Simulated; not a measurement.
Input file for the program: U-r2SCAN/cc-pVTZ on C2H6 (SMILES CC), a point of a bond scan (R = 2.184 Å).

Input:
```yaml
crystal:
  periodic: [false, false, false]
  atoms:
    - {symbol: C, position_ang: [-0.75865626, 0.08123672, -0.01306026]}
    - {symbol: C, position_ang: [0.75865626, -0.08123672, 0.01306026]}
    - {symbol: H, position_ang: [-1.67874822, -1.28318962, -1.44849048]}
    - {symbol: H, position_ang: [-1.04441455, 1.09685832, -0.29417772]}
    - {symbol: H, position_ang: [-1.19697452, -0.12537619, 0.96538764]}
    - {symbol: H, position_ang: [1.04441455, -1.09685832, 0.29417772]}
    - {symbol: H, position_ang: [1.21870224, 0.60097645, 0.73077537]}
    - {symbol: H, position_ang: [1.19697452, 0.12537619, -0.96538764]}
basis:
  gaussian:
    orbitals: cc-pVTZ
hamiltonian:
  xc: {name: r2SCAN}
magnetization: {spin_polarized: true, initial_magnetization: 0}
```

Program output:

```
WARN dft: RAYON_NUM_THREADS=1 ignored (pool sized by the plan → 1); use --threads N
Functional definition: r2SCAN
integrals: 0.04 GiB planned
688 factors; their error is unknown
mean field: 0.52 GiB planned
mean field evaluation 1: about -2153.7341 eV, gradient 4.8e1 eV
mean field evaluation 2: about -2133.1739 eV, gradient 7.0e1 eV
mean field evaluation 4: about -2167.2305 eV, gradient 4.6e0 eV
mean field evaluation 8: about -2167.3853 eV, gradient 2.9e-1 eV
mean field evaluation 16: about -2167.3704 eV, gradient 9.0e-4 eV
mean field evaluation 32: about -2161.8179 eV, gradient 1.1e1 eV
mean field -2167.51683955 eV, -79.6547746576 hartree, gradient 1.9e-5 eV, S^2 0.459427; 1 other end points of the search recorded, 0 dependent functions left out
reference -2167.51685202 eV, -79.6547751161 hartree; 9, 9 occupied and 135, 135 virtual orbitals, 688 factors
Total energy: -2167.51685202 eV, -79.6547751161 hartree
```

The run converged. Its determinant has ⟨S²⟩ = 0.46, a mixture of spin states.

Cost: about 7 core-seconds (a rough figure).
